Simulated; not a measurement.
Consider the formal loss of a carbene: `C=NC(C)=N` → `[CH2]` (triplet) + `C=NC=N`.

Calculated with an electronic-structure code (gas phase, PBE0-D4/def2-TZVP geometries, no zero-point term in ΔE). CCSD(T)/CBS is the MP2 limit (def2-TZVPP, def2-QZVPP) plus CCSD(T) − MP2 in def2-TZVPP, frozen cores. This one scheme is used for every species. Functionals use def2-TZVPP. Triplets are unrestricted, without spin–orbit coupling. Each species was taken in one conformer, which may not be the lowest.

CCSD(T)/CBS gives +456.5 kJ/mol.

**Question.** Another level gave +433.1 kJ/mol. Which?
A. CCSD/def2-TZVPP
B. PBE/def2-TZVPP
C. CCSD(T)/def2-TZVPP
D. ωB97X-V/def2-TZVPP

**Answer.** A. CCSD/def2-TZVPP 433.1, CCSD(T)/def2-TZVPP 444.1, PBE 458.1, ωB97X-V 469.6 kJ/mol.

Largest T1 diagnostic among the species: 0.014.

In def2-TZVPP, CCSD(T) changes the Hartree–Fock value by +137.2 kJ/mol (the triples alone add +11.0 kJ/mol) and MP2 changes it by +153.6 kJ/mol. The D4 term adds +11.3 kJ/mol with B3LYP and +6.1 kJ/mol with PBE0; it sums over pairs of atoms, weighted by their polarisabilities, and B3LYP, whose exchange is more repulsive, gets the larger term.

B3LYP here is the variant with VWN-RPA as its local correlation; programs differ in this.

CCSD(T)/CBS has its own doubt, a few kJ/mol and more with outer-core shells, so smaller differences from it don't rank the levels.

Wall-clock times of runs on species here (3 to 11 atoms): PBE0-D4/def2-TZVPP single point (3 runs), 0.5 to 2.5 s each on 2 to 4 threads; PBE0-D4/def2-TZVP vibrational analysis (2 runs), 1.9 to 77 s each on 2 threads. They ran on AMD EPYC 7R13 or Intel Xeon 6975P-C (where recorded). Some hosts were shared with other jobs. The program was a development build.
